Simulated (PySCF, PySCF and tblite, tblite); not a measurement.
# n-pentane (C₅H₁₂): conformers and averaged spectra, part 3 of 4

PySCF and tblite. Atoms count from 0. Earlier steps stand in the parts before.

## 14. Shieldings, conformer 4: PBE0/pcSseg-1 in chloroform

Job settings and geometry (Å):

```
{"job": {"xc": "PBE0", "basis": "pcSseg-1", "solvent": "chloroform", "kind": "nmr", "pop": false}, "charge": 0, "multiplicity": 1}
C      1.634113    -0.831360    -0.363630
C      1.272329     0.642256    -0.480088
C      0.031575     1.095236     0.287967
C     -1.294446     0.447932    -0.126299
C     -1.642349    -0.844911     0.600560
H      1.734695    -1.140200     0.689616
H      0.876084    -1.480018    -0.828658
H      2.591492    -1.043149    -0.864163
H      2.128287     1.248032    -0.135543
H      1.140289     0.898418    -1.546710
H      0.189747     0.937344     1.370421
H     -0.052729     2.186947     0.160000
H     -2.110224     1.169158     0.049986
H     -1.288800     0.276137    -1.218363
H     -1.716179    -0.675009     1.686711
H     -0.889641    -1.630638     0.445029
H     -2.611243    -1.244143     0.263255
```

The log of the run:

```text
coarse grid: 12872 points
cycle   1  E = -197.4078066319  dE =  1.331e-01  |g| = 3.993e-01  |ddm| = 3.285e+00
cycle   2  E = -197.3965899580  dE =  1.122e-02  |g| = 4.611e-01  |ddm| = 7.337e-01
cycle   3  E = -197.4529143583  dE = -5.632e-02  |g| = 2.343e-02  |ddm| = 3.906e-01
cycle   4  E = -197.4530153089  dE = -1.010e-04  |g| = 9.399e-03  |ddm| = 2.674e-02
cycle   5  E = -197.4530332622  dE = -1.795e-05  |g| = 3.511e-03  |ddm| = 9.171e-03
cycle   6  E = -197.4530362084  dE = -2.946e-06  |g| = 2.787e-04  |ddm| = 2.703e-03
final grid: 120504 points
cycle   7  E = -197.4847601991  dE = -3.494e-05  |g| = 8.297e-03  |ddm| = 2.568e-02
cycle   8  E = -197.4847535155  dE =  6.684e-06  |g| = 9.798e-03  |ddm| = 1.467e-02
cycle   9  E = -197.4847784888  dE = -2.497e-05  |g| = 3.037e-04  |ddm| = 7.868e-03
cycle  10  E = -197.4847785072  dE = -1.844e-08  |g| = 1.033e-04  |ddm| = 3.399e-04
cycle  11  E = -197.4847785095  dE = -2.217e-09  |g| = 3.914e-05  |ddm| = 1.036e-04
cycle  12  E = -197.4847785098  dE = -3.675e-10  |g| = 3.186e-06  |ddm| = 3.279e-05
converged SCF energy = -197.4847785098

GIAO shielding tensors (ppm)
atom      isotropic    diamagn.    paramagn.     s11        s22        s33       span
  0 C      168.295     247.938     -79.643    156.924    168.005    179.958     23.033
  1 C      156.766     245.857     -89.091    149.118    151.850    169.330     20.212
  2 C      152.043     247.166     -95.123    144.112    151.651    160.365     16.254
  3 C      159.187     246.552     -87.365    147.860    157.100    172.602     24.741
  4 C      166.206     247.348     -81.143    152.497    161.469    184.650     32.153
  5 H       30.526      30.364       0.162     26.984     28.778     35.817      8.833
  6 H       30.056      31.012      -0.955     25.706     29.890     34.572      8.865
  7 H       30.140      28.322       1.817     25.593     27.399     37.427     11.835
  8 H       29.736      29.711       0.025     24.372     28.468     36.367     11.995
  9 H       30.012      30.518      -0.506     25.665     28.788     35.582      9.918
 10 H       30.386      31.737      -1.351     26.650     29.672     34.836      8.187
 11 H       29.561      30.761      -1.199     24.076     28.829     35.779     11.703
 12 H       29.695      30.100      -0.404     24.133     28.807     36.147     12.014
 13 H       30.150      31.262      -1.112     26.525     29.168     34.756      8.232
 14 H       30.437      29.726       0.711     26.870     28.148     36.292      9.423
 15 H       30.100      31.076      -0.977     24.997     30.841     34.460      9.463
 16 H       30.212      28.467       1.744     25.773     27.253     37.609     11.836
```

Run time: 13 s. Hardware: 1 thread of Arm Neoverse V1, shared host; peak memory 0.91 GiB.

Key values: HOMO -8.56 eV, LUMO 1.60 eV; dipole 0.12 D.

## 15. Single-point energy, conformer 4: PBE0/def2-TZVP in chloroform

The job, as its differences from that of step 14:

```diff
@@ -1,2 +1,2 @@
-{"job": {"xc": "PBE0", "basis": "pcSseg-1", "solvent": "chloroform", "kind": "nmr", "pop": false}, "charge": 0, "multiplicity": 1}
+{"job": {"xc": "PBE0", "basis": "def2-TZVP", "solvent": "chloroform", "kind": "sp"}, "charge": 0, "multiplicity": 1}
 C      1.634113    -0.831360    -0.363630
```

The log of the run:

```text
coarse grid: 12872 points
cycle   1  E = -197.5427474126  dE =  1.204e-01  |g| = 4.241e-01  |ddm| = 2.614e+00
cycle   2  E = -197.5275425980  dE =  1.520e-02  |g| = 4.967e-01  |ddm| = 7.267e-01
cycle   3  E = -197.5920338237  dE = -6.449e-02  |g| = 2.793e-02  |ddm| = 4.115e-01
cycle   4  E = -197.5921813983  dE = -1.476e-04  |g| = 1.286e-02  |ddm| = 3.130e-02
cycle   5  E = -197.5922175933  dE = -3.620e-05  |g| = 3.847e-03  |ddm| = 1.034e-02
cycle   6  E = -197.5922210542  dE = -3.461e-06  |g| = 4.502e-04  |ddm| = 2.544e-03
final grid: 120504 points
cycle   7  E = -197.5800623099  dE = -8.046e-05  |g| = 8.353e-03  |ddm| = 7.238e-02
cycle   8  E = -197.5800560619  dE =  6.248e-06  |g| = 9.637e-03  |ddm| = 1.364e-02
cycle   9  E = -197.5800797731  dE = -2.371e-05  |g| = 4.771e-04  |ddm| = 7.256e-03
cycle  10  E = -197.5800798246  dE = -5.151e-08  |g| = 1.442e-04  |ddm| = 5.369e-04
cycle  11  E = -197.5800798290  dE = -4.343e-09  |g| = 5.650e-05  |ddm| = 1.459e-04
cycle  12  E = -197.5800798297  dE = -7.470e-10  |g| = 6.304e-06  |ddm| = 4.311e-05
converged SCF energy = -197.5800798297
```

Run time: 12 s. Hardware: 1 thread of Arm Neoverse V1, shared host; peak memory 0.91 GiB.

In short: HOMO -8.50 eV, LUMO 1.32 eV; dipole 0.17 D.

## 16. Couplings, conformer 1: B3LYP/pcSseg-1+pcJ-1

Job settings and geometry (Å):

```
{"job": {"xc": "B3LYP", "basis": {"default": "pcSseg-1", "H": "pcJ-1"}, "nuclei": ["H", "F", "P", "Si", "B"], "kind": "j"}, "charge": 0, "multiplicity": 1}
C      2.128834     0.618040    -0.402423
C      1.394349    -0.477698     0.356242
C     -0.092001    -0.209838     0.573296
C     -0.927702    -0.169586    -0.700434
C     -2.410986     0.033700    -0.436472
H      3.203921     0.396611    -0.485775
H      1.741335     0.742535    -1.425718
H      2.028731     1.590274     0.107981
H      1.513843    -1.438194    -0.176114
H      1.875332    -0.619620     1.338976
H     -0.502784    -0.987896     1.240922
H     -0.214471     0.745008     1.117116
H     -0.562516     0.634366    -1.362150
H     -0.775099    -1.110177    -1.260170
H     -2.820586    -0.776044     0.188941
H     -2.992290     0.058778    -1.370993
H     -2.594909     0.981772     0.094911
```

The log of the run:

```text
coarse grid: 12872 points
cycle   1  E = -197.6609722069  dE =  8.870e-02  |g| = 4.787e-01  |ddm| = 2.842e+00
cycle   2  E = -197.6268917089  dE =  3.408e-02  |g| = 6.030e-01  |ddm| = 9.162e-01
cycle   3  E = -197.7250502311  dE = -9.816e-02  |g| = 2.958e-02  |ddm| = 5.242e-01
cycle   4  E = -197.7251894936  dE = -1.393e-04  |g| = 1.616e-02  |ddm| = 4.097e-02
cycle   5  E = -197.7252476116  dE = -5.812e-05  |g| = 4.768e-03  |ddm| = 1.522e-02
cycle   6  E = -197.7252529657  dE = -5.354e-06  |g| = 4.882e-04  |ddm| = 3.565e-03
final grid: 120504 points
cycle   7  E = -197.7668299901  dE = -4.105e-05  |g| = 6.106e-03  |ddm| = 2.139e-02
cycle   8  E = -197.7668243499  dE =  5.640e-06  |g| = 7.637e-03  |ddm| = 1.042e-02
cycle   9  E = -197.7668395951  dE = -1.525e-05  |g| = 2.148e-04  |ddm| = 6.042e-03
cycle  10  E = -197.7668396002  dE = -5.139e-09  |g| = 1.616e-04  |ddm| = 3.338e-04
cycle  11  E = -197.7668396064  dE = -6.205e-09  |g| = 2.342e-05  |ddm| = 1.302e-04
cycle  12  E = -197.7668396066  dE = -1.248e-10  |g| = 3.426e-06  |ddm| = 1.985e-05
converged SCF energy = -197.7668396066

Indirect spin-spin couplings (Hz)
  i      j    bonds     total        FC       PSO       DSO        SD
  5 H    6 H    2    -14.574   -14.443     2.370    -2.502         -
  5 H    7 H    2    -14.415   -14.262     2.408    -2.561         -
  5 H    8 H    3      3.130     3.269     0.416    -0.555         -
  5 H    9 H    3      4.649     4.776     0.328    -0.456         -
  5 H   10 H    4      1.085     1.299     1.420    -1.634         -
  5 H   11 H    4     -0.546    -0.318     1.219    -1.447         -
  5 H   12 H    5     -0.189    -0.068     0.729    -0.850         -
  6 H    7 H    2    -13.704   -13.584     2.281    -2.401         -
  6 H    8 H    3      4.759     4.885     0.360    -0.486         -
  6 H    9 H    3     17.087    17.513     2.396    -2.822         -
  6 H   10 H    4     -0.894    -0.623     1.380    -1.652         -
  6 H   11 H    4     -0.427    -0.271     0.448    -0.605         -
  6 H   12 H    5      0.174    -0.243    -2.195     2.611         -
  7 H    8 H    3     16.156    16.578     2.398    -2.821         -
  7 H    9 H    3      3.784     3.935     0.502    -0.653         -
  7 H   10 H    4     -0.511    -0.286     1.199    -1.425         -
  7 H   13 H    5     -0.162     0.024     0.918    -1.105         -
  8 H    9 H    2    -15.392   -15.355     1.965    -2.002         -
  8 H   10 H    3      2.839     2.930     0.305    -0.396         -
  8 H   11 H    3     14.096    14.502     2.335    -2.741         -
  8 H   12 H    4     -0.418    -0.281     0.355    -0.492         -
  8 H   15 H    5     -0.232    -0.112     0.698    -0.818         -
  9 H   10 H    3      5.210     5.256    -0.021    -0.025         -
  9 H   11 H    3      2.896     2.994     0.314    -0.412         -
  9 H   12 H    4     -0.930    -0.671     1.359    -1.619         -
  9 H   13 H    4     -0.505    -0.290     1.172    -1.387         -
  9 H   15 H    5      0.192     0.356     1.040    -1.204         -
  9 H   16 H    5     -0.186    -0.068     0.730    -0.849         -
 10 H   11 H    2    -14.990   -14.999     1.808    -1.800         -
 10 H   12 H    3     15.074    15.487     2.328    -2.741         -
 10 H   13 H    3      3.870     3.973     0.360    -0.464         -
 10 H   14 H    4     -0.152    -0.322    -1.145     1.316         -
 10 H   15 H    4     -0.470    -0.233     1.261    -1.498         -
 10 H   16 H    4     -0.385    -0.265     0.321    -0.440         -
 11 H   12 H    3      4.741     4.818     0.219    -0.297         -
 11 H   13 H    3     14.162    14.571     2.326    -2.735         -
 11 H   14 H    4     -0.382    -0.249     0.409    -0.541         -
 11 H   15 H    4     -0.576    -0.341     1.237    -1.473         -
 11 H   16 H    4     -0.153    -0.310    -1.087     1.244         -
 12 H   13 H    2    -14.607   -14.610     1.824    -1.821         -
 12 H   14 H    3     16.120    16.540     2.384    -2.803         -
 12 H   15 H    3      3.815     3.937     0.331    -0.453         -
 12 H   16 H    3      4.230     4.358     0.410    -0.538         -
 13 H   14 H    3      4.328     4.465     0.436    -0.572         -
 13 H   15 H    3      3.679     3.816     0.376    -0.513         -
 13 H   16 H    3     16.325    16.750     2.394    -2.819         -
 14 H   15 H    2    -14.094   -13.937     2.446    -2.603         -
 14 H   16 H    2    -13.899   -13.764     2.353    -2.488         -
 15 H   16 H    2    -14.268   -14.114     2.441    -2.596         -
```

It took 24 s on 1 thread of Arm Neoverse V1, shared host; peak memory 0.91 GiB.

This run: HOMO -8.59 eV, LUMO 1.22 eV; dipole 0.06 D.

## 17. Couplings, conformer 2: B3LYP/pcSseg-1+pcJ-1

Job settings and geometry (Å):

```
{"job": {"xc": "B3LYP", "basis": {"default": "pcSseg-1", "H": "pcJ-1"}, "nuclei": ["H", "F", "P", "Si", "B"], "kind": "j"}, "charge": 0, "multiplicity": 1}
C     -2.511840    -0.249252     0.400979
C     -1.274226     0.544919     0.015484
C      0.005613    -0.279489     0.031634
C      1.250727     0.507788    -0.352485
C      2.523378    -0.323602    -0.334354
H     -2.674631    -1.094682    -0.287204
H     -2.417712    -0.667692     1.416276
H     -3.418932     0.374088     0.381404
H     -1.411119     0.980119    -0.990581
H     -1.157940     1.405682     0.698112
H      0.145928    -0.716163     1.037938
H     -0.106983    -1.141429    -0.652018
H      1.106798     0.944121    -1.357107
H      1.360029     1.367985     0.331948
H      2.457834    -1.169752    -1.037579
H      2.711498    -0.744248     0.666884
H      3.404581     0.273638    -0.614587
```

The log of the run:

```text
coarse grid: 12872 points
cycle   1  E = -197.6619508079  dE =  8.795e-02  |g| = 4.760e-01  |ddm| = 2.852e+00
cycle   2  E = -197.6312428069  dE =  3.071e-02  |g| = 5.896e-01  |ddm| = 9.090e-01
cycle   3  E = -197.7255902900  dE = -9.435e-02  |g| = 2.448e-02  |ddm| = 5.155e-01
cycle   4  E = -197.7256737029  dE = -8.341e-05  |g| = 1.537e-02  |ddm| = 3.636e-02
cycle   5  E = -197.7257274645  dE = -5.376e-05  |g| = 4.346e-03  |ddm| = 1.455e-02
cycle   6  E = -197.7257318960  dE = -4.431e-06  |g| = 3.896e-04  |ddm| = 3.294e-03
final grid: 120504 points
cycle   7  E = -197.7681110394  dE = -3.661e-05  |g| = 6.048e-03  |ddm| = 1.845e-02
cycle   8  E = -197.7681059318  dE =  5.108e-06  |g| = 7.451e-03  |ddm| = 1.056e-02
cycle   9  E = -197.7681205569  dE = -1.463e-05  |g| = 1.733e-04  |ddm| = 5.970e-03
cycle  10  E = -197.7681205591  dE = -2.240e-09  |g| = 1.489e-04  |ddm| = 3.105e-04
cycle  11  E = -197.7681205645  dE = -5.384e-09  |g| = 1.825e-05  |ddm| = 1.221e-04
cycle  12  E = -197.7681205646  dE = -7.577e-11  |g| = 1.773e-06  |ddm| = 1.500e-05
converged SCF energy = -197.7681205646

Indirect spin-spin couplings (Hz)
  i      j    bonds     total        FC       PSO       DSO        SD
  5 H    6 H    2    -13.891   -13.755     2.362    -2.497         -
  5 H    7 H    2    -14.227   -14.071     2.451    -2.608         -
  5 H    8 H    3      4.277     4.416     0.454    -0.593         -
  5 H    9 H    3     16.332    16.759     2.411    -2.838         -
  5 H   10 H    4     -0.384    -0.259     0.365    -0.490         -
  5 H   11 H    4     -0.157    -0.317    -1.099     1.259         -
  6 H    7 H    2    -14.217   -14.060     2.452    -2.609         -
  6 H    8 H    3     16.318    16.746     2.411    -2.839         -
  6 H    9 H    3      4.239     4.379     0.457    -0.598         -
  6 H   10 H    4     -0.157    -0.318    -1.103     1.264         -
  6 H   11 H    4     -0.383    -0.259     0.362    -0.486         -
  7 H    8 H    3      3.720     3.857     0.391    -0.528         -
  7 H    9 H    3      3.760     3.896     0.387    -0.524         -
  7 H   10 H    4     -0.530    -0.296     1.242    -1.475         -
  7 H   11 H    4     -0.531    -0.297     1.243    -1.477         -
  7 H   12 H    5     -0.228    -0.113     0.690    -0.804         -
  7 H   13 H    5     -0.227    -0.113     0.689    -0.803         -
  7 H   16 H    6      0.255     0.371     0.708    -0.824         -
  8 H    9 H    2    -14.767   -14.754     1.895    -1.908         -
  8 H   10 H    3     14.315    14.729     2.338    -2.751         -
  8 H   11 H    3      4.279     4.371     0.312    -0.404         -
  8 H   13 H    4     -0.367    -0.271     0.270    -0.366         -
  8 H   16 H    5     -0.227    -0.113     0.690    -0.804         -
  9 H   10 H    3      4.270     4.362     0.313    -0.405         -
  9 H   11 H    3     14.318    14.732     2.337    -2.751         -
  9 H   12 H    4     -0.366    -0.271     0.266    -0.361         -
  9 H   16 H    5     -0.227    -0.113     0.689    -0.803         -
 10 H   11 H    2    -14.457   -14.488     1.745    -1.713         -
 10 H   12 H    3     14.318    14.732     2.338    -2.752         -
 10 H   13 H    3      4.282     4.374     0.312    -0.403         -
 10 H   14 H    4     -0.384    -0.259     0.367    -0.492         -
 10 H   15 H    4     -0.156    -0.317    -1.101     1.263         -
 10 H   16 H    4     -0.531    -0.297     1.242    -1.475         -
 11 H   12 H    3      4.266     4.358     0.314    -0.406         -
 11 H   13 H    3     14.332    14.746     2.338    -2.752         -
 11 H   14 H    4     -0.156    -0.317    -1.099     1.259         -
 11 H   15 H    4     -0.383    -0.259     0.361    -0.485         -
 11 H   16 H    4     -0.529    -0.296     1.243    -1.477         -
 12 H   13 H    2    -14.771   -14.759     1.895    -1.908         -
 12 H   14 H    3      4.276     4.415     0.454    -0.593         -
 12 H   15 H    3     16.321    16.749     2.411    -2.839         -
 12 H   16 H    3      3.722     3.859     0.391    -0.528         -
 13 H   14 H    3     16.313    16.740     2.411    -2.839         -
 13 H   15 H    3      4.239     4.380     0.457    -0.597         -
 13 H   16 H    3      3.758     3.894     0.386    -0.522         -
 14 H   15 H    2    -13.879   -13.743     2.363    -2.498         -
 14 H   16 H    2    -14.218   -14.061     2.452    -2.609         -
 15 H   16 H    2    -14.219   -14.062     2.452    -2.609         -
```

Run time: 23 s. Hardware: 1 thread of Arm Neoverse V1, shared host; peak memory 0.91 GiB.

In short: HOMO -8.74 eV, LUMO 1.22 eV; dipole 0.08 D.

[end of part 3 of 4]
